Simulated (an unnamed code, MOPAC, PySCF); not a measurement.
Pair of molecules: CH4 (SMILES C) (first 5 atoms) with C2H4 (SMILES C=C); geometry from B3LYP-D3(BJ)/def2-TZVP.
(charge 0, multiplicity 1):
```xyz
11

C      0.0112    -0.0139    -0.4492
H      0.5747     0.1408     0.4694
H      0.5880     0.3476    -1.2996
H     -0.1927    -1.0766    -0.5752
H     -0.9306     0.5309    -0.3922
C     -0.5213     0.0190     3.2557
C      0.5044     0.0043     4.0937
H     -0.9117    -0.8905     2.8157
H     -1.0121     0.9419     2.9714
H      0.8953     0.9147     4.5320
H      0.9958    -0.9188     4.3765
```

Monomers are frozen at their geometry in the pair; levels with a basis set take the counterpoise correction.

The state reached by AM1 isn't checked.

The values were computed with the unnamed code (Gaussian orbitals); MOPAC for AM1 (differences of heats of formation); PySCF for the dispersion terms.

**Question.** One of these levels gives 0.5 kJ/mol for the interaction energy. Name it.
(A) r2SCAN/def2-TZVPPD
(B) AM1
(C) r2SCAN-D3(BJ)/def2-TZVPPD
(D) HF/aug-cc-pVDZ

**Answer.** B, AM1. The others give 2.0 (HF/aug-cc-pVDZ), -1.1 (r2SCAN/def2-TZVPPD), -2.4 (r2SCAN-D3(BJ)/def2-TZVPPD)

The unnamed code is an electronic-structure program.
